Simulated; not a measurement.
bcc K was calculated with PBE (PAW).

A relaxed, unreconstructed slab of the (210) face has 10 atoms, two equal faces of 62.338 Å² each and an energy of -15376.9226 eV. A bulk cell of 10 atoms with the same orientation and in-plane k mesh has -15377.8371 eV. Energies are extrapolated to zero smearing.

Settings: plane-wave cutoff 500 eV, 10×6×1 k mesh (along the axes of the cell as run), Fermi–Dirac smearing 0.1 eV, scalar-relativistic PAW data made under PBE.

Worked out: γ = (E_slab − N E_bulk per atom)/2A = [-15376.9226 − 10 × (-15377.8371/10)]/(2 × 62.338) = 0.0073 eV/Å². With 16.022 J/m² per eV/Å² this is 0.12 J/m², or 0.46 eV per surface cell and face.
